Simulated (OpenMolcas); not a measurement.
**AlBH3F (SMILES F[BH][AlH2]) in OpenMolcas**

Aim: an energy scan of AlBH3F.

Program for the calculation: OpenMolcas 26.06.

## 1. Starting point

AlBH3F has 6 atoms, charge 0, and is taken as a singlet. As SMILES, `F[BH][AlH2]`. Geometry: a GFN2-xTB relaxation, a rough one for these elements and not checked as a minimum. This is one conformer, not always the lowest.

Bond lengths: F1–B2 1.338 Å, B2–Al3 2.095 Å, B2–H4 1.182 Å, Al3–H5 1.563 Å, Al3–H6 1.555 Å. Angles: F1–B2–Al3 92.2°, F1–B2–H4 113.1°, Al3–B2–H4 154.7°, B2–Al3–H5 109.8°, B2–Al3–H6 133.5°, H5–Al3–H6 116.6°.

## 2. The input as written

Contents of run.input:

```
* AlBFH3 RI-MP2
>>> ForEach K in (1, 2, 3, 4, 5, 6, 7, 8, 9)

&GATEWAY
 Coord=$CurrDir/point$K.xyz
 Basis=ANO-L-MB
 Group=NoSym

&SEWARD
 High

&SCF
 Iterations=82
 Core
 NoDIIS
 NoDamp
 PrOrbitals=1 1

&MBPT2
 Frozen=7
>>> EndDo
```

Launch:

```sh
export MOLCAS_MEM=1860
pymolcas run.input > run.log
```

The log of the run:

```text
--- Start Module: gateway ---

                                              &GATEWAY

                       available to each process: 1.9 GB of memory, 1 thread

++    Symmetry information:
      ---------------------

                    Character Table for C1

                             E
                    a        1  x, y, xy, Rz, z, xz, Ry, yz, Rx, I
--

++    Basis set information:
      ----------------------

      Basis set label: F.ANO-L...2S1P.

      Electronic valence basis set:
      ------------------
      Associated Effective Charge   9.000000 au
      Associated Actual Charge      9.000000 au
      Nuclear Model: Point charge

      Shell  nPrim  nBasis  Cartesian Spherical Contaminant
         s      14       2        X
         p       9       1        X

      Basis set label: B.ANO-L...2S1P.

      Electronic valence basis set:
      ------------------
      Associated Effective Charge   5.000000 au
      Associated Actual Charge      5.000000 au
      Nuclear Model: Point charge

      Shell  nPrim  nBasis  Cartesian Spherical Contaminant
         s      14       2        X
         p       9       1        X

      Basis set label: AL.ANO-L...3S2P.

[... 124 lines left out ...]
      Nuclear repulsion energy =   85.44676878
[... 39 lines left out ...]
++ Convergence information
                                   SCF        iterations: Energy and convergence statistics
[... 9 lines left out ...]
       No convergence after  81 Iterations
[... 4 lines left out ...]
 *                                             SCF/KS-DFT Program, Final results                                             *
 *                                                       Final Results                                                       *
[... 59 lines left out ...]
      Total       -0.9894  -3.9771   2.8078   0.1721   0.9937   0.9929
--

++    Natural Bond Order analysis
      ---------------------------
      Based on LoProp computed density
      -------------------------------------------------------------------------------------
      Atom A       Atom B       Bond Order
        F1           B2             0.827
      -------------------------------------------------------------------------------------
      NBO located      1.655 electrons involved in    1 bonds.
      NBO located      0.971 non-bonded electrons on atom F1
      NBO located      0.925 non-bonded electrons on atom B2
      The remaining    6.885 electrons are to be considered as diffuse
--

++    Molecular properties:
      ---------------------

      Charge (e):
                      =   -0.0000
      Dipole Moment (debye):
      Origin of the operator (angstrom)=    0.0226   -0.1524   -0.1006
                   X=  3.6042E+01               Y=  4.3687E+01               Z=  1.9975E+01           Total=  6.0055E+01
      Quadrupole Moment (debye*angstrom):
      Origin of the operator (angstrom)=    0.0226   -0.1524   -0.1006
                  XX= -2.7527E+01              XY=  5.6497E+00              XZ=  1.8814E+00              YY= -1.0825E+01
                  YZ=  1.4565E+01              ZZ= -2.7211E+01
      In traceless form (debye*angstrom)
                  XX= -8.5088E+00              XY=  8.4746E+00              XZ=  2.8221E+00              YY=  1.6544E+01
                  YZ=  2.1847E+01              ZZ= -8.0350E+00
--

--- Stop Module: scf /rc=_RC_NOT_CONVERGED_ ---
--- Module scf spent 2 seconds ---

>>> END FOREACH

.#######################.
.# Convergence problem #.
.#######################.

    Timing: Wall=3.41 User=2.77 System=0.57
```

Run time: 3.6 s. Hardware: 1 thread of Arm Neoverse V2, shared host.

## 3. What went wrong

The run stopped without converging.

The cause is that the convergence aids are set badly. The sound input differs in these keys, not all of which need be the cause: solver default in place of NoDIIS NoDamp; starting guess default in place of core.
